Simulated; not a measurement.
Born–Oppenheimer molecular dynamics of BClFH3 (6 atoms, charge 0, multiplicity 1). It starts at the highest image of a converged band, a first-order saddle point between two minima.

Computed with an electronic-structure code, UKS PBE-D4/def2-SVPD.

```yaml
ensemble: NVE (velocity Verlet)
time_step: 0.5 fs
steps_asked: 200
starting_velocities_drawn_for: 100 K
seed: 7130
```

Frames 5 fs apart, positions in Å.

Velocities at 30.0 fs (Å/ps):

```
B 4.16 9.01 -6.66
F 0.46 4.65 -7.02
H 7.31 0.58 6.90
H -1.85 7.16 -2.92
H -7.67 -33.01 40.09
Cl -1.45 -4.52 4.54
```

```xyz
6
Properties=species:S:1:pos:R:3 time_fs=30.0 energy_less_start_eV=-0.330 T=739
B -0.169 0.187 -0.520
F 0.904 0.832 -0.019
H -0.016 -0.697 -1.336
H -1.199 0.799 -0.434
H 0.785 -0.384 1.748
Cl -0.240 -1.071 1.280
6
Properties=species:S:1:pos:R:3 time_fs=35.0 energy_less_start_eV=-0.415 T=903
B -0.157 0.232 -0.558
F 0.915 0.861 -0.056
H 0.032 -0.693 -1.320
H -1.230 0.827 -0.454
H 0.738 -0.552 1.943
Cl -0.248 -1.097 1.306
6
Properties=species:S:1:pos:R:3 time_fs=40.0 energy_less_start_eV=-0.471 T=1011
B -0.159 0.275 -0.602
F 0.938 0.902 -0.094
H 0.073 -0.673 -1.336
H -1.232 0.811 -0.489
H 0.706 -0.693 2.126
Cl -0.260 -1.128 1.336
6
Properties=species:S:1:pos:R:3 time_fs=45.0 energy_less_start_eV=-0.501 T=1069
B -0.149 0.315 -0.646
F 0.961 0.948 -0.137
H 0.082 -0.622 -1.370
H -1.251 0.809 -0.519
H 0.624 -0.827 2.234
Cl -0.273 -1.162 1.371
6
Properties=species:S:1:pos:R:3 time_fs=50.0 energy_less_start_eV=-0.541 T=1146
B -0.120 0.360 -0.684
F 0.977 0.995 -0.185
H 0.076 -0.584 -1.431
H -1.241 0.833 -0.528
H 0.585 -0.915 2.344
Cl -0.289 -1.200 1.408
6
Properties=species:S:1:pos:R:3 time_fs=55.0 energy_less_start_eV=-0.576 T=1213
B -0.084 0.408 -0.722
F 0.986 1.042 -0.237
H 0.079 -0.531 -1.477
H -1.167 0.875 -0.509
H 0.532 -0.983 2.403
Cl -0.306 -1.241 1.446
6
Properties=species:S:1:pos:R:3 time_fs=60.0 energy_less_start_eV=-0.574 T=1211
B -0.050 0.452 -0.764
F 0.998 1.091 -0.290
H 0.108 -0.481 -1.510
H -1.132 0.946 -0.469
H 0.498 -1.026 2.457
Cl -0.324 -1.283 1.485
6
Properties=species:S:1:pos:R:3 time_fs=65.0 energy_less_start_eV=-0.582 T=1226
B -0.036 0.495 -0.806
F 1.022 1.146 -0.340
H 0.154 -0.455 -1.555
H -1.093 0.977 -0.461
H 0.480 -1.052 2.506
Cl -0.343 -1.326 1.525
6
Properties=species:S:1:pos:R:3 time_fs=70.0 energy_less_start_eV=-0.592 T=1244
B -0.030 0.537 -0.847
F 1.054 1.202 -0.389
H 0.181 -0.398 -1.577
H -1.099 0.970 -0.495
H 0.447 -1.073 2.521
Cl -0.361 -1.370 1.565
6
Properties=species:S:1:pos:R:3 time_fs=75.0 energy_less_start_eV=-0.578 T=1218
B -0.013 0.584 -0.880
F 1.083 1.256 -0.441
H 0.193 -0.359 -1.618
H -1.134 0.959 -0.551
H 0.451 -1.073 2.566
Cl -0.381 -1.414 1.604
6
Properties=species:S:1:pos:R:3 time_fs=80.0 energy_less_start_eV=-0.566 T=1195
B 0.012 0.634 -0.908
F 1.102 1.307 -0.494
H 0.204 -0.313 -1.656
H -1.103 0.968 -0.608
H 0.419 -1.083 2.561
Cl -0.400 -1.458 1.644
6
Properties=species:S:1:pos:R:3 time_fs=85.0 energy_less_start_eV=-0.571 T=1204
B 0.046 0.677 -0.942
F 1.116 1.357 -0.547
H 0.230 -0.255 -1.674
H -1.067 1.046 -0.613
H 0.425 -1.073 2.591
Cl -0.419 -1.502 1.683
```

Of the whole run (100 fs, mean temperature of the second half 1200 K): The conserved energy stayed within 0.018 meV per atom of its start (net change -0.0033 meV per atom), so the integration is sound. The system heated up, since it started high on the potential surface and ran downhill. A run of 0.1 ps of so small a system gives no equilibrium averages. The orbitals stay closed-shell, which can raise the energy where a bond breaks towards radicals; this wasn't checked here.

Run time: 4.4 min on 2 threads of Arm Neoverse V2 (shared host), peak memory 0.17 GiB.
